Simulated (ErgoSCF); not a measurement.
# HNO (SMILES N=O): levels of theory compared

We compute a comparison of 3 runs (HF/6-31G*, PBE0/def2-SVP, PBE/6-31+G*) of HNO. 

The calculation is run with ErgoSCF 3.8.

## 1. The molecule

The species is HNO (3 atoms), meant as a singlet with charge 0. As SMILES, `N=O`. Geometry: relaxed at GFN2-xTB.

Bond lengths: N1–O2 1.201 Å, N1–H3 1.062 Å. Angles: O2–N1–H3 112.4°.

## 2. A single-point energy at HF/6-31G(d) (spherical functions) (run 1)

Input file input.ego:

```
set_nthreads("env")
molecule_inline
N  -0.52145103 0.56166440 -0.21690276
O  1.45240570 0.78996221 0.88089583
H  -0.93095468 -1.35160771 -0.66401197
EOF
scf.output_mulliken_pop = 1
scf.use_diagonalization = 1
tmpdir = "."
basis = "6-31G*"
scf.max_number_of_iterations = 120
run "HF"
```

The basis set 6-31G* is read from a file made from the Basis Set Exchange's data (not shown).

On the command line:

```console
$ ergo < input.ego
```

The program printed:

```text
[...]
INSC SCF_general constructor, number of basis functions: 30
[...]
INSC Energy   1 =        -59.30811401697
[...]
INDE E_LUMO =          0.09624237338
[...]
INSC Energy  18 =       -129.78166609945  ( diff     -0.000000000000171 )
[...]
RESC CONVERGED after  18 iterations.
RESC FINAL ENERGY:       -129.78166609945
[...]
INSC SCF: dipole_moment_x [atomic units] =      -0.35661407
INSC SCF: dipole_moment_y [atomic units] =      -0.68062309
INSC SCF: dipole_moment_z [atomic units] =      -0.27350282
[...]
```

Wall time 2.2 s (1 thread of Arm Neoverse V1, shared host); peak memory 0.26 GiB.

## 3. The energy at PBE0/def2-SVP (run 2)

Input file input.ego:

```
set_nthreads(1)
molecule_inline
N  -0.52145103 0.56166440 -0.21690276
O  1.45240570 0.78996221 0.88089583
H  -0.93095468 -1.35160771 -0.66401197
EOF
charge = 0
XC.sparse_mode = 0
scf.use_diagonalization = 1
basis = "def2-SVP"
tmpdir = "."
scf.max_number_of_iterations = 120
scf.output_mulliken_pop = 1
XC.radint = 1e-11
XC.angint = 41
run "PBE0"
```

The basis set def2-SVP is read from a file made from the Basis Set Exchange's data (not shown).

On the command line:

```console
$ ergo input.ego
```

The program printed:

```text
[...]
INDF Weighted mixed functional:
[...]
INSC Energy   1 =        -57.11414834237
[...]
INDE E_LUMO =         -0.09570176526
[...]
INSC Energy  30 =       -130.22705785014  ( diff     -0.000000000000625 )
[...]
RESC CONVERGED after  30 iterations.
RESC FINAL ENERGY:       -130.22705785014
[...]
INSC SCF: dipole_moment_x [atomic units] =      -0.25624345
INSC SCF: dipole_moment_y [atomic units] =      -0.61452025
INSC SCF: dipole_moment_z [atomic units] =      -0.21127345
[...]
```

Run time: 6 s. Hardware: 1 thread of Arm Neoverse V1, shared host; peak memory 0.26 GiB.

## 4. The energy at PBE/6-31+G(d) (spherical functions) (run 3)

Input file input.xyz:

```xyz
3
HNO
N     -0.275940     0.297220    -0.114780
O      0.768580     0.418030     0.466150
H     -0.492640    -0.715240    -0.351380
```

Input file ergo.in:

```
set_nthreads(1)
molecule "input.xyz"
XC.sparse_mode = 0
scf.output_mulliken_pop = 1
basis = "6-31+G*"
tmpdir = "."
XC.angint = 41
scf.max_number_of_iterations = 120
XC.radint = 1e-11
scf.use_diagonalization = 1
charge = 0
run "PBE"
```

The basis set 6-31+G* is read from a file made from the Basis Set Exchange's data (not shown).

On the command line:

```console
$ ergo ergo.in
```

The program printed:

```text
[...]
INDF Weighted mixed functional:
[...]
INSC Energy   1 =        -57.55294090021
[...]
INDE E_LUMO =         -0.16120015886
[...]
INSC Energy  32 =       -130.34200021282  ( diff      0.000000000000142 )
[...]
RESC CONVERGED after  32 iterations.
RESC FINAL ENERGY:       -130.34200021282
[...]
INSC SCF: dipole_moment_x [atomic units] =      -0.21878529
INSC SCF: dipole_moment_y [atomic units] =      -0.61624020
INSC SCF: dipole_moment_z [atomic units] =      -0.19115188
[...]
```

Wall time 5.1 s (1 thread of Arm Neoverse V1, shared host); peak memory 0.26 GiB.

## 5. All runs side by side

```tsv
run	level	integration grid	radint	angular grid order	energy (Eh)	dipole moment (D)	wall time
1	HF/6-31G* (spherical functions)	–	–	–	-129.781666	2.07	2.2 s
2	PBE0/def2-SVP	Turbo	1e-11	41	-130.227058	1.78	6 s
3	PBE/6-31+G* (spherical functions)	Turbo	1e-11	41	-130.342000	1.73	5.1 s
```

## 6. What came out

```
            quantity          value
 run 3: total energy  -130.34200 Eh
run 3: dipole moment         1.73 D
```

What this shows: The dipole moment runs from 1.73 D (PBE/6-31+G*) to 2.07 D (HF/6-31G*). The two ends differ in method and basis. Totals of different functionals can't be ranked against each other. All runs together took 13 s, the longest 6 s.
